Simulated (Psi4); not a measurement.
# H2O2 (SMILES OO) at M06-2X/def2-TZVPP

What is the vertical ionisation energy of H2O2 at M06-2X/def2-TZVPP? Input form: a QCSchema input.

The results are computed with Psi4 1.11.

### Step 1. Starting point

H2O2 has 4 atoms, charge 0, and is taken as a singlet. As SMILES, `OO`. The coordinates come from a PBE0-D4/def2-TZVP relaxation.

Bond lengths: O1–O2 1.426 Å, O1–H3 0.965 Å, O2–H4 0.965 Å. Angles: O1–O2–H4 101.1°, O2–O1–H3 101.1°.

### Step 2. Energy and gradient at M06-2X/def2-TZVPP

Contents of job.json:

```json
{
  "schema_name": "qcschema_input",
  "schema_version": 1,
  "molecule": {
    "schema_name": "qcschema_molecule",
    "schema_version": 2,
    "symbols": ["O", "O", "H", "H"],
    "geometry": [-0.91991868, -1.09811985, 0.05782562, 0.09127377, 1.37647651, 0.39098434, 0.35224495, -2.11082408, 0.88325799, 0.47639996, 1.8326564, -1.33206795],
    "molecular_charge": 0,
    "molecular_multiplicity": 1,
    "fix_symmetry": "c1"
  },
  "driver": "gradient",
  "model": {
    "method": "m06-2x",
    "basis": "def2-TZVPP"
  },
  "keywords": {
    "puream": true,
    "e_convergence": 1e-09,
    "d_convergence": 1e-08,
    "scf_type": "pk",
    "dft_radial_points": 99,
    "dft_spherical_points": 590
  }
}
```

Launch:

```bash
psi4 --qcschema job.json -n 1 --memory 1600MB
```

stdout:

```text
[...]
  Running in c1 symmetry.
[...]
  Nuclear repulsion =   37.283118750301384
[...]
  Multiplicity = 1
[...]
  Nalpha       = 9
  Nbeta        = 9
[...]
    Number of basis functions: 90
[...]
   @RKS iter   1:  -151.48875504124388   -4.86599e-01   4.62465e-03 ADIIS/DIIS
[...]
   @RKS iter  11:  -151.55403035463524   -6.93490e-12   6.50343e-09 DIIS
[...]
    Orbital Energies [Eh]
    ---------------------
    Doubly Occupied:
       1A    -19.686977     2A    -19.686816     3A     -1.262446
       4A     -1.014851     5A     -0.617995     6A     -0.589500
       7A     -0.515305     8A     -0.407785     9A     -0.370450
[...]
  @RKS Final Energy:  -151.55403035463524
   => Energetics <=
    Nuclear Repulsion Energy =             37.2831187503013837
    One-Electron Energy =                -282.2840016723880581
    Two-Electron Energy =                 102.0206691988995402
    DFT Exchange-Correlation Energy =      -8.5738166314481337
    Empirical Dispersion Energy =           0.0000000000000000
    VV10 Nonlocal Energy =                  0.0000000000000000
    Total Energy =                       -151.5540303546352732
[...]
 Multipole Moments:
 ------------------------------------------------------------------------------------
     Multipole            Electronic (a.u.)      Nuclear  (a.u.)        Total (a.u.)
 ------------------------------------------------------------------------------------
 L = 1.  Multiply by 2.5417464519 to convert [e a0] to [Debye]
 Dipole X            :         -0.1669565            0.7731780            0.6062214
 Dipole Y            :          0.0560830           -0.2596362           -0.2035532
 Dipole Z            :          0.0904407           -0.4187680           -0.3283273
 Magnitude           :                                                    0.7188443
[...]
  -Total Gradient:
     Atom            X                  Y                   Z
    ------   -----------------  -----------------  -----------------
       1       -0.002718055262    -0.001469638569    -0.001757100994
       2        0.000903800469     0.002087029566     0.002747157522
       3        0.001580284795    -0.000603153615     0.000926880173
       4        0.000239126463    -0.000015969027    -0.001919753977
[...]
```

The result, in JSON:

```text
{
 "driver": "gradient",
 "model": {
  "method": "m06-2x",
  "basis": "def2-TZVPP"
 },
 "success": true,
 "return_result": [-0.002718055261777333, -0.0014696385694267788, -0.00175710099433906, 0.0009038004686460783, 0.002087029565836715, 0.0027471575220769096, 0.0015802847949416832, -0.0006031536147383804, 0.0009268801732129281, 0.00023912646323964032, -1.5969026806714193e-05, -0.0019197539770571814],
 "properties": {
  "calcinfo_nbasis": 90,
  "calcinfo_nmo": 90,
  "calcinfo_nalpha": 9,
  "calcinfo_nbeta": 9,
  "calcinfo_natom": 4,
  "nuclear_repulsion_energy": 37.283118750301384,
  "return_energy": -151.55403035463524,
  "return_gradient": [-0.002718055261777333, -0.0014696385694267788, -0.00175710099433906, 0.0009038004686460783, 0.002087029565836715, 0.0027471575220769096, 0.0015802847949416832, -0.0006031536147383804, 0.0009268801732129281, 0.00023912646323964032, -1.5969026806714193e-05, -0.0019197539770571814],
  "scf_one_electron_energy": -282.28400167238806,
  "scf_two_electron_energy": 102.02066919889954,
  "scf_xc_energy": -8.573816631448134,
  "scf_dipole_moment": [0.60622143200983, -0.20355317906820647, -0.3283272821277769],
  "scf_total_energy": -151.55403035463524,
  "scf_total_gradient": [-0.002718055261777333, -0.0014696385694267788, -0.00175710099433906, 0.0009038004686460783, 0.002087029565836715, 0.0027471575220769096, 0.0015802847949416832, -0.0006031536147383804, 0.0009268801732129281, 0.00023912646323964032, -1.5969026806714193e-05, -0.0019197539770571814],
  "scf_iterations": 11
 }
}
```

Run time: 26 s. Hardware: 1 thread of AMD EPYC 7B13 (Zen 3), shared host; peak memory 0.8 GiB.

### Step 3. The doublet cation

Contents of job.json:

```json
{
 "schema_name": "qcschema_input",
 "schema_version": 1,
 "molecule": {
  "schema_name": "qcschema_molecule",
  "schema_version": 2,
  "symbols": ["O", "O", "H", "H"],
  "geometry": [-0.91991868, -1.09811985, 0.05782562, 0.09127377, 1.37647651, 0.39098434, 0.35224495, -2.11082408, 0.88325799, 0.47639996, 1.8326564, -1.33206795],
  "molecular_charge": 1,
  "molecular_multiplicity": 2,
  "fix_symmetry": "c1",
  "fix_com": true,
  "fix_orientation": true
 },
 "driver": "gradient",
 "model": {
  "method": "m06-2x",
  "basis": "def2-TZVPP"
 },
 "keywords": {
  "reference": "uks",
  "puream": true,
  "e_convergence": 1e-09,
  "d_convergence": 1e-08,
  "scf_type": "pk",
  "dft_radial_points": 99,
  "dft_spherical_points": 590,
  "maxiter": 200,
  "scf_properties": ["QUADRUPOLE", "MULLIKEN_CHARGES", "WIBERG_LOWDIN_INDICES"]
 }
}
```

Launch:

```bash
psi4 --qcschema job.json -n 1 --memory 1600MB
```

stdout (excerpt; [...] marks lines left out):

```text
[...]
  Running in c1 symmetry.
[...]
  Nuclear repulsion =   37.283118750301384
[...]
  Multiplicity = 2
[...]
  Nalpha       = 9
  Nbeta        = 8
[...]
    Number of basis functions: 90
[...]
   @UKS iter   1:  -151.09380521369704   -9.16489e-02   2.79137e-03 ADIIS/DIIS
[...]
   @UKS iter  12:  -151.12212718057961   -4.17799e-12   5.50384e-09 DIIS
[...]
   @S^2 Observed:                7.553126900E-01
[...]
  @UKS Final Energy:  -151.12212718057961
   => Energetics <=
    Nuclear Repulsion Energy =             37.2831187503013837
    One-Electron Energy =                -275.0731039976618604
    Two-Electron Energy =                  95.0329531218247041
    DFT Exchange-Correlation Energy =      -8.3650950550438381
    Empirical Dispersion Energy =           0.0000000000000000
    VV10 Nonlocal Energy =                  0.0000000000000000
    Total Energy =                       -151.1221271805796107
[...]
 Multipole Moments:
 ------------------------------------------------------------------------------------
     Multipole            Electronic (a.u.)      Nuclear  (a.u.)        Total (a.u.)
 ------------------------------------------------------------------------------------
 L = 1.  Multiply by 2.5417464519 to convert [e a0] to [Debye]
 Dipole X            :          6.0921009           -5.8005144            0.2915865
 Dipole Y            :         -2.0465442            1.9486856           -0.0978586
 Dipole Z            :         -3.2995846            3.1416697           -0.1579149
 Magnitude           :                                                    0.3457400
 L = 2.  Multiply by 1.3450342976 to convert [e a0^2] to [Debye ang]
 Quadrupole XX       :        -14.4076419            7.1876837           -7.2199582
 Quadrupole XY       :         -9.1936213            9.2160876            0.0224663
[...]
  Mulliken Charges: (a.u.)
   Center  Symbol    Alpha    Beta     Spin     Total
[...]
  -Total Gradient:
     Atom            X                  Y                   Z
    ------   -----------------  -----------------  -----------------
       1       -0.024634444233    -0.095110907843     0.025959822881
       2        0.015012810377     0.098345228284    -0.020743684300
       3       -0.006948474644     0.017604398903    -0.036236897784
       4        0.016571743192    -0.020839268069     0.031019857855
[...]
```

The result, in JSON:

```text
{
 "driver": "gradient",
 "model": {
  "method": "m06-2x",
  "basis": "def2-TZVPP"
 },
 "success": true,
 "return_result": [-0.02463444423291805, -0.0951109078434786, 0.02595982288064449, 0.015012810376979213, 0.09834522828386028, -0.020743684299996734, -0.006948474643890271, 0.017604398902835536, -0.0362368977843125, 0.016571743191640426, -0.020839268068907006, 0.03101985785501625],
 "properties": {
  "calcinfo_nbasis": 90,
  "calcinfo_nmo": 90,
  "calcinfo_nalpha": 9,
  "calcinfo_nbeta": 8,
  "calcinfo_natom": 4,
  "nuclear_repulsion_energy": 37.283118750301384,
  "return_energy": -151.1221271805796,
  "return_gradient": [-0.02463444423291805, -0.0951109078434786, 0.02595982288064449, 0.015012810376979213, 0.09834522828386028, -0.020743684299996734, -0.006948474643890271, 0.017604398902835536, -0.0362368977843125, 0.016571743191640426, -0.020839268068907006, 0.03101985785501625],
  "scf_one_electron_energy": -275.07310399766186,
  "scf_two_electron_energy": 95.0329531218247,
  "scf_xc_energy": -8.365095055043838,
  "scf_dipole_moment": [0.29158651780832745, -0.09785858244375567, -0.15791491932504442],
  "scf_total_energy": -151.1221271805796,
  "scf_total_gradient": [-0.02463444423291805, -0.0951109078434786, 0.02595982288064449, 0.015012810376979213, 0.09834522828386028, -0.020743684299996734, -0.006948474643890271, 0.017604398902835536, -0.0362368977843125, 0.016571743191640426, -0.020839268068907006, 0.03101985785501625],
  "scf_iterations": 12
 }
}
```

Wall time 44 s (1 thread of AMD EPYC 7B13 (Zen 3), shared host); peak memory 0.8 GiB.

### Step 4. Summary of results

Level: M06-2X/def2-TZVPP.

| quantity | value |
| --- | --- |
| singlet H2O2: total energy | -151.55403 Eh |
| singlet H2O2: dipole moment | 1.83 D |
| singlet H2O2: HOMO energy | -10.08 eV |
| singlet H2O2: LUMO energy | 1.53 eV |
| singlet H2O2: HOMO–LUMO gap | 11.61 eV |
| singlet H2O2: largest force on an atom | 0.183 eV/Å |
| doublet cation: total energy | -151.12213 Eh |
| doublet cation: HOMO energy (highest over α and β) | -20.67 eV |
| doublet cation: LUMO energy (lowest over α and β) | -13.65 eV |
| doublet cation: ⟨S²⟩ | 0.755 |
| doublet cation: largest force on an atom | 5.226 eV/Å |
| vertical ionisation energy (to the doublet cation) | 11.753 eV |

In words: Removing an electron at fixed nuclei costs 11.75 eV (1134 kJ/mol). The negative HOMO energy of the first species, 10.08 eV, lies 1.67 eV below that difference.
